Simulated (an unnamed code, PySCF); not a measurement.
Pair of molecules: CH4O (SMILES CO) (first 6 atoms) with CH4O (SMILES CO); geometry from B3LYP-D3(BJ)/def2-TZVP, rigid monomers moved along the line of their centres of mass till O2···H12 is 1.71 Å.
(charge 0, multiplicity 1):
```xyz
12

C      0.30473    -0.59284    -0.15163
O     -0.63316     0.23901     0.53497
H      0.06471    -1.65302    -0.03585
H      1.27615    -0.40582     0.30099
H      0.35465    -0.34186    -1.21450
H     -1.51249     0.08860     0.17306
C      0.47302     0.48402     3.73274
O     -0.21731    -0.54471     3.04999
H      1.38284     0.79713     3.20521
H      0.76429     0.09327     4.70810
H     -0.15334     1.37020     3.89252
H     -0.46750    -0.21572     2.17168
```

Counterpoise-corrected where a basis set is named; no monomer relaxation.

Correlated levels freeze the cores.

Codes used: unnamed code (Gaussian orbitals); PySCF for the dispersion terms. Each number belongs to the level named beside it.

PBE/def2-TZVPPD gives -4.28 kcal/mol for the interaction energy.

### Question
Predict the shift from PBE, with its sign, for: PBE-D3(BJ)/def2-TZVPPD, r2SCAN/def2-TZVPPD, B3LYP/def2-TZVPPD, wB97M-V/def2-TZVPPD, MP2/aug-cc-pVDZ, CCSD(T)/aug-cc-pVDZ.

### Answer
PBE-D3(BJ)/def2-TZVPPD -1.10; r2SCAN/def2-TZVPPD -0.78; B3LYP/def2-TZVPPD 0.79; wB97M-V/def2-TZVPPD -0.64; MP2/aug-cc-pVDZ 0.17; CCSD(T)/aug-cc-pVDZ 0.38 kcal/mol. 3 of 6 lie above PBE; the widest gap is to PBE-D3(BJ)/def2-TZVPPD.

The unnamed code is a program for electronic structure.
